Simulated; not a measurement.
Input file:

```yaml
crystal:
  periodic: [false, false, false]
  atoms:
    - { symbol: C, position_ang: [-0.499971, -0.16594, 0.002987] }
    - { symbol: S, position_ang: [1.140575, 0.335409, 0.093475] }
    - { symbol: H, position_ang: [-1.019376, -0.147789, 0.98779] }
    - { symbol: H, position_ang: [0.434273, -0.081981, -1.104553] }
basis:
  gaussian: { orbitals: def2-SVP }
hamiltonian:
  xc: b3lyp
md:
  timestep: 0.5
  n_steps: 200
  ensemble: nve
  temperature: 300.0
  initial_velocities: maxwell_boltzmann
  seed: 8484
```

Run as:

```bash
$ dft run input.yaml --threads 1 --pin off --max-ram 2048MiB --backend cpu --events-out ev --progress --plain --runs-dir out
```

Hardware: 1 thread of Arm Neoverse V1 (shared host).

Roughly how long does this run take, and how much memory?

2.1 min, with a peak of 0.08 GiB, for 201 ionic steps.
